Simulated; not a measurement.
Two structures of C3H4OS, closed shell, reached by relaxing down either side of one saddle point (PBE0-D4/def2-TZVP). Energies are electronic, without zero-point energy. Computed with an electronic-structure code (basis: def2-TZVPP and def2-QZVPP); correlated methods freeze the cores. Extrapolation: Hartree–Fock as exp(−7.88 √X), correlation as X^−2.97. First:

| atom | x (Å) | y (Å) | z (Å) |
| --- | --- | --- | --- |
| H1 | -0.3449 | -1.8170 | -2.2049 |
| S2 | 0.2819 | -1.5890 | -1.0415 |
| C3 | -0.5393 | -0.0120 | -0.8162 |
| C4 | -0.1796 | 0.7267 | 0.4106 |
| C5 | 0.6913 | 0.3165 | 1.3233 |
| O6 | -1.3315 | 0.4147 | -1.6127 |
| H7 | -0.7058 | 1.6709 | 0.5081 |
| H8 | 0.9058 | 0.9146 | 2.2008 |
| H9 | 1.2221 | -0.6255 | 1.2325 |

Second:

```
9
angstrom
H -1.1589 -0.6627 -2.3435
S 0.5487 -1.8478 -0.8999
C -0.2344 -0.4234 -0.7437
C -0.1037 0.5414 0.3476
C 0.7021 0.3673 1.3891
O -1.1130 0.0114 -1.6491
H -0.7192 1.4307 0.2545
H 0.7667 1.1094 2.1752
H 1.3119 -0.5261 1.4697
```

(1) Which bonds change from the first to the second?

(2) Give the saddle point's structure and its height above each. (An estimate is asked for; the value comes from the calculation.)

The T1 diagnostic stays at or below 0.020. The restricted Hartree–Fock reference is unstable towards an unrestricted one at one or more of these structures.

Results:

(1) C₃H₄OS ([CH2][CH][C]([O])[SH]) → C₃H₄OS (C=CC(O)=S); bonds formed: H1–O6; bonds broken: H1–S2.

(2) The calculation gives: 29.90 kcal/mol above the first and 29.33 kcal/mol above the second (CCSD(T) at an estimated basis limit (MP2 extrapolated from triple and quadruple zeta, plus CCSD(T) − MP2 in triple zeta)).
| atom | x (Å) | y (Å) | z (Å) |
| --- | --- | --- | --- |
| H1 | -0.7349 | -1.1124 | -2.1300 |
| S2 | 0.3505 | -1.7437 | -1.0971 |
| C3 | -0.3631 | -0.2353 | -0.7605 |
| C4 | -0.1470 | 0.6436 | 0.3784 |
| C5 | 0.6945 | 0.3534 | 1.3646 |
| O6 | -1.1746 | 0.0770 | -1.6810 |
| H7 | -0.7261 | 1.5612 | 0.3668 |
| H8 | 0.8365 | 1.0263 | 2.2017 |
| H9 | 1.2643 | -0.5700 | 1.3570 |

Labels in which every atom is bracketed show which atoms are joined, not bond orders.

For scale, one of the runs: CCSD(T)/def2-TZVPP, 222 basis functions (an equivalent command: `dft run in.yaml --threads 4`). Hardware: 4 CPU threads, shared host. Wall time 27 s; peak host memory 3.9 GiB.
